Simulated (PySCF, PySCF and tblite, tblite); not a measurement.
# 2-butanone (C₄H₈O): conformers and averaged spectra, part 2 of 3

PySCF and tblite. Atoms count from 0. The steps go on from the part before.

## Step 9: Couplings, conformer 1: B3LYP/pcJ-1

What the job is given:

```
{"job": {"xc": "B3LYP", "basis": "pcJ-1", "kind": "j"}, "charge": 0, "multiplicity": 1}
C     -1.832218     0.050148    -0.525331
C     -0.506698     0.514144     0.042409
C      0.543880    -0.576449     0.095952
C      1.930797    -0.154824     0.518667
O      0.286568    -1.720753    -0.192177
H     -1.714826    -0.301769    -1.560728
H     -2.573813     0.861973    -0.517874
H     -2.231084    -0.793387     0.055691
H     -0.623081     0.899562     1.072544
H     -0.089461     1.364063    -0.527122
H      2.393878     0.435265    -0.289637
H      2.547075    -1.042294     0.709639
H      1.902272     0.489617     1.410627
```

Output:

```text
coarse grid: 10392 points
cycle   1  E = -232.2837045955  dE =  4.219e-01  |g| = 8.707e-01  |ddm| = 2.724e+00
cycle   2  E = -231.7811691196  dE =  5.025e-01  |g| = 1.822e+00  |ddm| = 2.890e+00
cycle   3  E = -232.4249330791  dE = -6.438e-01  |g| = 2.156e-01  |ddm| = 2.343e+00
cycle   4  E = -232.4349108984  dE = -9.978e-03  |g| = 7.336e-02  |ddm| = 2.022e-01
cycle   5  E = -232.4361115943  dE = -1.201e-03  |g| = 1.019e-02  |ddm| = 5.285e-02
cycle   6  E = -232.4361305320  dE = -1.894e-05  |g| = 3.987e-03  |ddm| = 9.226e-03
cycle   7  E = -232.4361339758  dE = -3.444e-06  |g| = 8.585e-04  |ddm| = 4.094e-03
final grid: 99016 points
cycle   8  E = -232.4871705444  dE = -1.106e-04  |g| = 7.009e-03  |ddm| = 2.020e-02
cycle   9  E = -232.4871522187  dE =  1.833e-05  |g| = 1.183e-02  |ddm| = 1.221e-02
cycle  10  E = -232.4871793543  dE = -2.714e-05  |g| = 2.343e-03  |ddm| = 9.605e-03
cycle  11  E = -232.4871803350  dE = -9.807e-07  |g| = 4.713e-04  |ddm| = 2.087e-03
cycle  12  E = -232.4871803819  dE = -4.687e-08  |g| = 5.987e-05  |ddm| = 3.129e-04
cycle  13  E = -232.4871803827  dE = -7.914e-10  |g| = 1.672e-05  |ddm| = 6.589e-05
converged SCF energy = -232.4871803827

Indirect spin-spin couplings (Hz)
  i      j    bonds     total        FC       PSO       DSO        SD
  0 C    1 C    1     40.140    40.345    -0.386     0.181         -
  0 C    2 C    2     -1.754    -1.609    -0.164     0.019         -
  0 C    3 C    3      1.139     1.160     0.051    -0.072         -
  0 C    4 O    3     -1.705    -1.851     0.149    -0.003         -
  0 C    5 H    1    134.966   133.218     1.117     0.631         -
  0 C    6 H    1    132.325   130.469     1.272     0.584         -
  0 C    7 H    1    136.411   134.709     1.067     0.635         -
  0 C    8 H    2     -3.396    -3.408     0.233    -0.221         -
  0 C    9 H    2     -2.700    -2.709     0.238    -0.229         -
  0 C   11 H    4      1.795     1.822     0.295    -0.322         -
  0 C   12 H    4      0.493     0.517     0.221    -0.244         -
  1 C    2 C    1     40.959    42.763    -2.079     0.276         -
  1 C    3 C    2     17.402    17.724    -0.320    -0.003         -
  1 C    4 O    2     -0.781    -2.568     1.752     0.035         -
  1 C    5 H    2     -4.392    -4.437     0.205    -0.161         -
  1 C    6 H    2     -2.097    -2.104     0.199    -0.192         -
  1 C    7 H    2     -4.679    -4.746     0.224    -0.157         -
  1 C    8 H    1    127.428   125.440     1.119     0.869         -
  1 C    9 H    1    128.969   127.015     1.087     0.867         -
  1 C   10 H    3     -0.326    -0.307     0.026    -0.044         -
  1 C   11 H    3      5.383     5.418     0.392    -0.427         -
  1 C   12 H    3      0.187     0.184    -0.058     0.061         -
  2 C    3 C    1     42.967    44.611    -1.887     0.243         -
  2 C    4 O    1     34.047    13.720    20.401    -0.075         -
  2 C    5 H    3      2.013     2.158    -0.175     0.030         -
  2 C    6 H    3     10.929    10.978     0.322    -0.371         -
  2 C    7 H    3      2.215     2.441    -0.251     0.025         -
  2 C    8 H    2     -5.522    -5.456    -0.180     0.114         -
  2 C    9 H    2     -4.490    -4.303    -0.279     0.092         -
  2 C   10 H    2     -5.679    -5.662    -0.047     0.030         -
  2 C   11 H    2     -5.925    -5.532    -0.339    -0.055         -
  2 C   12 H    2     -3.817    -3.598    -0.213    -0.007         -
  3 C    4 O    2     -1.972    -3.673     1.656     0.044         -
  3 C    5 H    4     -0.263    -0.250     0.229    -0.242         -
  3 C    6 H    4      0.447     0.435     0.309    -0.297         -
  3 C    7 H    4     -0.295    -0.275     0.254    -0.273         -
  3 C    8 H    3     -0.344    -0.333     0.003    -0.014         -
  3 C    9 H    3     -0.060    -0.057    -0.049     0.046         -
  3 C   10 H    1    128.775   126.797     1.348     0.630         -
  3 C   11 H    1    141.721   140.131     0.963     0.628         -
  3 C   12 H    1    131.348   129.436     1.285     0.627         -
  4 O    6 H    4     -0.698    -0.767    -0.146     0.214         -
  4 O    8 H    3     -1.602    -1.989     0.136     0.252         -
  4 O    9 H    3     -1.640    -2.213     0.289     0.283         -
  4 O   10 H    3     -1.912    -2.241     0.092     0.237         -
  4 O   11 H    3     -1.434    -2.056     0.594     0.028         -
  4 O   12 H    3     -2.541    -3.145     0.307     0.297         -
  5 H    6 H    2    -13.600   -13.674     2.684    -2.610         -
  5 H    7 H    2    -15.317   -15.411     2.406    -2.312         -
  5 H    8 H    3     16.347    16.436     2.718    -2.806         -
  5 H    9 H    3      4.151     4.255     0.455    -0.558         -
  5 H   10 H    5      0.237     0.300     0.405    -0.468         -
  6 H    7 H    2    -13.549   -13.621     2.692    -2.619         -
  6 H    8 H    3      4.136     4.247     0.404    -0.514         -
  6 H    9 H    3      3.462     3.575     0.462    -0.575         -
  6 H   11 H    5      0.363     0.431     1.221    -1.290         -
  7 H    8 H    3      3.937     4.036     0.472    -0.570         -
  7 H    9 H    3     16.487    16.572     2.720    -2.805         -
  7 H   10 H    5      0.176     0.264     1.123    -1.212         -
  7 H   11 H    5     -0.182    -0.095     0.915    -1.003         -
  8 H    9 H    2    -21.787   -21.977     1.972    -1.783         -
  8 H   11 H    4     -0.319    -0.241     1.279    -1.357         -
  8 H   12 H    4      1.134     1.099    -1.254     1.289         -
  9 H   10 H    4      1.119     1.104    -1.065     1.080         -
  9 H   11 H    4      0.850     0.924     1.536    -1.610         -
  9 H   12 H    4     -0.634    -0.590    -0.108     0.064         -
 10 H   11 H    2    -15.321   -15.425     2.696    -2.591         -
 10 H   12 H    2    -19.635   -19.779     2.561    -2.417         -
 11 H   12 H    2    -11.406   -11.494     2.805    -2.717         -
```

It took 24 s on 1 thread of Arm Neoverse V2, shared host; peak memory 0.91 GiB.

In short: HOMO -6.95 eV, LUMO -0.55 eV; dipole 2.85 D.

## Step 10: Couplings, conformer 2: B3LYP/pcJ-1

What the job is given:

```
{"job": {"xc": "B3LYP", "basis": "pcJ-1", "kind": "j"}, "charge": 0, "multiplicity": 1}
C      1.611587     0.382003    -0.173651
C      0.609959    -0.716224     0.178844
C     -0.682938    -0.119696     0.701602
C     -1.738436     0.216152    -0.323553
O     -0.843594     0.094062     1.879130
H      1.233005     1.041044    -0.971288
H      2.560863    -0.049819    -0.523308
H      1.825442     1.006311     0.706614
H      1.019846    -1.356194     0.974373
H      0.410274    -1.343723    -0.704957
H     -2.527045     0.826354     0.133561
H     -2.180239    -0.718659    -0.705758
H     -1.303111     0.738876    -1.189336
```

Output:

```text
coarse grid: 10392 points
cycle   1  E = -232.2865872941  dE =  4.092e-01  |g| = 8.623e-01  |ddm| = 2.698e+00
cycle   2  E = -231.8090212931  dE =  4.776e-01  |g| = 1.791e+00  |ddm| = 2.712e+00
cycle   3  E = -232.4231477951  dE = -6.141e-01  |g| = 2.195e-01  |ddm| = 2.179e+00
cycle   4  E = -232.4335772041  dE = -1.043e-02  |g| = 7.380e-02  |ddm| = 2.029e-01
cycle   5  E = -232.4347896970  dE = -1.212e-03  |g| = 1.115e-02  |ddm| = 5.315e-02
cycle   6  E = -232.4348130614  dE = -2.336e-05  |g| = 4.252e-03  |ddm| = 9.830e-03
cycle   7  E = -232.4348170143  dE = -3.953e-06  |g| = 8.661e-04  |ddm| = 4.314e-03
final grid: 99016 points
cycle   8  E = -232.4848287580  dE = -1.073e-04  |g| = 7.230e-03  |ddm| = 1.639e-02
cycle   9  E = -232.4848064726  dE =  2.229e-05  |g| = 1.276e-02  |ddm| = 1.246e-02
cycle  10  E = -232.4848382974  dE = -3.182e-05  |g| = 2.291e-03  |ddm| = 9.817e-03
cycle  11  E = -232.4848392285  dE = -9.311e-07  |g| = 4.676e-04  |ddm| = 2.003e-03
cycle  12  E = -232.4848392743  dE = -4.577e-08  |g| = 6.918e-05  |ddm| = 3.141e-04
cycle  13  E = -232.4848392754  dE = -1.132e-09  |g| = 1.564e-05  |ddm| = 7.708e-05
cycle  14  E = -232.4848392755  dE = -5.599e-11  |g| = 3.814e-06  |ddm| = 1.469e-05
converged SCF energy = -232.4848392755

Indirect spin-spin couplings (Hz)
  i      j    bonds     total        FC       PSO       DSO        SD
  0 C    1 C    1     33.728    33.742    -0.193     0.178         -
  0 C    2 C    2     -2.159    -1.926    -0.279     0.045         -
  0 C    3 C    3     -0.235    -0.268     0.052    -0.019         -
  0 C    4 O    3     -0.734    -0.830     0.070     0.025         -
  0 C    5 H    1    131.724   129.935     1.179     0.610         -
  0 C    6 H    1    136.976   135.272     1.137     0.567         -
  0 C    7 H    1    136.749   135.104     1.042     0.603         -
  0 C    8 H    2     -5.043    -5.086     0.243    -0.201         -
  0 C    9 H    2     -5.071    -5.122     0.256    -0.204         -
  0 C   10 H    4     -0.184    -0.177     0.245    -0.252         -
  0 C   12 H    4      0.233     0.241    -0.137     0.129         -
  1 C    2 C    1     41.753    43.328    -1.850     0.275         -
  1 C    3 C    2     17.526    17.763    -0.235    -0.003         -
  1 C    4 O    2     -1.606    -3.272     1.631     0.035         -
  1 C    5 H    2     -3.109    -3.158     0.223    -0.174         -
  1 C    6 H    2     -3.342    -3.376     0.219    -0.184         -
  1 C    7 H    2     -3.318    -3.358     0.197    -0.156         -
  1 C    8 H    1    137.900   136.260     0.778     0.863         -
  1 C    9 H    1    131.496   129.633     1.004     0.858         -
  1 C   10 H    3      5.271     5.298     0.404    -0.431         -
  1 C   11 H    3     -0.484    -0.470     0.032    -0.047         -
  1 C   12 H    3     -0.063    -0.030    -0.098     0.065         -
  2 C    3 C    1     41.866    43.634    -2.014     0.246         -
  2 C    4 O    1     34.213    13.551    20.735    -0.073         -
  2 C    5 H    3      2.405     2.390    -0.139     0.154         -
  2 C    6 H    3     11.349    11.309     0.384    -0.343         -
  2 C    7 H    3      2.407     2.381    -0.116     0.142         -
  2 C    8 H    2     -6.495    -6.218    -0.320     0.042         -
  2 C    9 H    2     -2.750    -2.449    -0.355     0.053         -
  2 C   10 H    2     -5.856    -5.446    -0.356    -0.054         -
  2 C   11 H    2     -5.812    -5.785    -0.064     0.037         -
  2 C   12 H    2     -3.866    -3.636    -0.242     0.013         -
  3 C    4 O    2     -1.734    -3.627     1.848     0.045         -
  3 C    6 H    4     -0.334    -0.336     0.290    -0.288         -
  3 C    8 H    3      3.058     3.080     0.401    -0.424         -
  3 C    9 H    3      0.420     0.378    -0.050     0.092         -
  3 C   10 H    1    141.961   140.377     0.949     0.636         -
  3 C   11 H    1    129.026   127.050     1.337     0.639         -
  3 C   12 H    1    130.914   128.986     1.275     0.652         -
  4 O    6 H    4     -0.226    -0.205    -0.221     0.201         -
  4 O    8 H    3     -1.580    -2.019     0.418     0.021         -
  4 O    9 H    3     -2.405    -3.101     0.383     0.314         -
  4 O   10 H    3     -1.292    -1.954     0.629     0.032         -
  4 O   11 H    3     -2.002    -2.343     0.099     0.242         -
  4 O   12 H    3     -2.573    -3.188     0.319     0.296         -
  5 H    6 H    2    -14.507   -14.577     2.614    -2.544         -
  5 H    7 H    2    -13.605   -13.676     2.520    -2.450         -
  5 H    8 H    3     17.620    17.704     2.704    -2.788         -
  5 H    9 H    3      4.146     4.240     0.419    -0.513         -
  5 H   11 H    5      0.155     0.211     0.534    -0.590         -
  6 H    7 H    2    -14.188   -14.239     2.651    -2.599         -
  6 H    8 H    3      4.819     4.930     0.409    -0.521         -
  6 H    9 H    3      5.088     5.196     0.414    -0.522         -
  7 H    8 H    3      4.669     4.751     0.360    -0.443         -
  7 H    9 H    3     17.151    17.237     2.709    -2.796         -
  8 H    9 H    2    -11.041   -11.188     2.297    -2.150         -
  8 H   10 H    4      1.768     1.869     1.714    -1.815         -
  8 H   11 H    4     -0.650    -0.574     0.993    -1.069         -
  8 H   12 H    4      0.875     0.965     1.633    -1.724         -
  9 H   10 H    4      1.518     1.580     1.557    -1.620         -
  9 H   11 H    4      0.805     0.788    -0.998     1.015         -
  9 H   12 H    4     -0.503    -0.475    -0.611     0.583         -
 10 H   11 H    2    -14.876   -14.984     2.706    -2.598         -
 10 H   12 H    2    -11.160   -11.256     2.757    -2.662         -
 11 H   12 H    2    -20.114   -20.265     2.495    -2.345         -
```

It took 25 s on 1 thread of Arm Neoverse V2, shared host; peak memory 0.91 GiB.

Key values: HOMO -6.88 eV, LUMO -0.61 eV; dipole 2.92 D.

## Step 11: Excited states, conformer 1: CAM-B3LYP/def2-SVPD in chloroform

What the job is given:

```
{"job": {"xc": "CAM-B3LYP", "basis": "def2-SVPD", "nstates": 8, "ntriplets": 0, "solvent": "chloroform", "kind": "uv"}, "charge": 0, "multiplicity": 1}
C     -1.832218     0.050148    -0.525331
C     -0.506698     0.514144     0.042409
C      0.543880    -0.576449     0.095952
C      1.930797    -0.154824     0.518667
O      0.286568    -1.720753    -0.192177
H     -1.714826    -0.301769    -1.560728
H     -2.573813     0.861973    -0.517874
H     -2.231084    -0.793387     0.055691
H     -0.623081     0.899562     1.072544
H     -0.089461     1.364063    -0.527122
H      2.393878     0.435265    -0.289637
H      2.547075    -1.042294     0.709639
H      1.902272     0.489617     1.410627
```

Output:

```text
coarse grid: 10392 points
cycle   1  E = -232.0242947996  dE =  5.258e-01  |g| = 7.707e-01  |ddm| = 4.686e+00
cycle   2  E = -231.8561812374  dE =  1.681e-01  |g| = 1.257e+00  |ddm| = 1.776e+00
cycle   3  E = -232.1465852988  dE = -2.904e-01  |g| = 6.967e-02  |ddm| = 1.157e+00
cycle   4  E = -232.1476186234  dE = -1.033e-03  |g| = 3.411e-02  |ddm| = 1.442e-01
cycle   5  E = -232.1479032944  dE = -2.847e-04  |g| = 4.798e-03  |ddm| = 5.431e-02
cycle   6  E = -232.1479099955  dE = -6.701e-06  |g| = 1.714e-03  |ddm| = 1.224e-02
final grid: 99016 points
cycle   7  E = -232.1990231448  dE = -2.593e-05  |g| = 3.796e-03  |ddm| = 6.168e-02
cycle   8  E = -232.1990219930  dE =  1.152e-06  |g| = 4.770e-03  |ddm| = 1.092e-02
cycle   9  E = -232.1990264737  dE = -4.481e-06  |g| = 6.975e-04  |ddm| = 4.824e-03
cycle  10  E = -232.1990265697  dE = -9.598e-08  |g| = 1.681e-04  |ddm| = 9.040e-04
cycle  11  E = -232.1990265763  dE = -6.646e-09  |g| = 2.462e-05  |ddm| = 3.094e-04
cycle  12  E = -232.1990265765  dE = -1.855e-10  |g| = 1.044e-05  |ddm| = 4.994e-05
converged SCF energy = -232.1990265765

Static polarisability (au): isotropic 64.029, principal 53.678 68.007 70.400

Singlet excitations
state   eV       nm        f      main configurations
  1   4.6483    266.7   0.00003   H->L 0.97
  2   7.1301    173.9   0.03046   H->L+1 0.91
  3   8.1533    152.1   0.02022   H->L+2 0.80
  4   8.3754    148.0   0.06495   H->L+3 0.66, H-1->L 0.14
  5   8.4609    146.5   0.00657   H-2->L 0.46, H-4->L 0.37
  6   8.5603    144.8   0.05312   H-1->L 0.71, H->L+2 0.09
  7   8.6805    142.8   0.00012   H->L+4 0.46, H->L+5 0.45
  8   8.7058    142.4   0.00995   H-4->L 0.29, H-3->L 0.26, H-2->L 0.25
```

Wall time 24 s (1 thread of Arm Neoverse V2, shared host); peak memory 0.86 GiB.

Key values: HOMO -8.83 eV, LUMO 0.80 eV; dipole 3.82 D; S1 4.65 eV.

## Step 12: Excited states, conformer 2: CAM-B3LYP/def2-SVPD in chloroform

What the job is given:

```
{"job": {"xc": "CAM-B3LYP", "basis": "def2-SVPD", "nstates": 8, "ntriplets": 0, "solvent": "chloroform", "kind": "uv"}, "charge": 0, "multiplicity": 1}
C      1.611587     0.382003    -0.173651
C      0.609959    -0.716224     0.178844
C     -0.682938    -0.119696     0.701602
C     -1.738436     0.216152    -0.323553
O     -0.843594     0.094062     1.879130
H      1.233005     1.041044    -0.971288
H      2.560863    -0.049819    -0.523308
H      1.825442     1.006311     0.706614
H      1.019846    -1.356194     0.974373
H      0.410274    -1.343723    -0.704957
H     -2.527045     0.826354     0.133561
H     -2.180239    -0.718659    -0.705758
H     -1.303111     0.738876    -1.189336
```

Output:

```text
coarse grid: 10392 points
cycle   1  E = -232.0244209348  dE =  5.132e-01  |g| = 7.672e-01  |ddm| = 4.487e+00
cycle   2  E = -231.8560148783  dE =  1.684e-01  |g| = 1.257e+00  |ddm| = 1.731e+00
cycle   3  E = -232.1450050734  dE = -2.890e-01  |g| = 7.002e-02  |ddm| = 1.089e+00
cycle   4  E = -232.1460392008  dE = -1.034e-03  |g| = 3.519e-02  |ddm| = 1.440e-01
cycle   5  E = -232.1463414194  dE = -3.022e-04  |g| = 4.985e-03  |ddm| = 4.951e-02
cycle   6  E = -232.1463485315  dE = -7.112e-06  |g| = 1.830e-03  |ddm| = 1.178e-02
final grid: 99016 points
cycle   7  E = -232.1967572323  dE = -2.554e-05  |g| = 3.927e-03  |ddm| = 5.730e-02
cycle   8  E = -232.1967556400  dE =  1.592e-06  |g| = 5.085e-03  |ddm| = 1.093e-02
cycle   9  E = -232.1967607646  dE = -5.125e-06  |g| = 7.015e-04  |ddm| = 4.716e-03
cycle  10  E = -232.1967608626  dE = -9.796e-08  |g| = 1.640e-04  |ddm| = 8.566e-04
cycle  11  E = -232.1967608695  dE = -6.941e-09  |g| = 2.402e-05  |ddm| = 2.917e-04
cycle  12  E = -232.1967608697  dE = -2.300e-10  |g| = 1.111e-05  |ddm| = 5.315e-05
converged SCF energy = -232.1967608697

Static polarisability (au): isotropic 64.151, principal 56.146 67.001 69.307

Singlet excitations
state   eV       nm        f      main configurations
  1   4.5400    273.1   0.00016   H->L 0.94
  2   7.2233    171.6   0.04086   H->L+1 0.85
  3   8.0413    154.2   0.00234   H-1->L 0.86
  4   8.2600    150.1   0.02318   H->L+2 0.78
  5   8.3344    148.8   0.04343   H->L+3 0.57, H->L+4 0.17, H-2->L 0.12
  6   8.3989    147.6   0.04401   H->L+4 0.67, H->L+3 0.12
  7   8.5781    144.5   0.00827   H-3->L 0.60, H-2->L 0.13, H-4->L 0.09
  8   8.8062    140.8   0.16138   H-2->L 0.58, H->L+3 0.12
```

It took 22 s on 1 thread of Arm Neoverse V2, shared host; peak memory 0.87 GiB.

This run: HOMO -8.79 eV, LUMO 0.68 eV; dipole 3.90 D; S1 4.54 eV.

(Continued in part 3 of 3.)
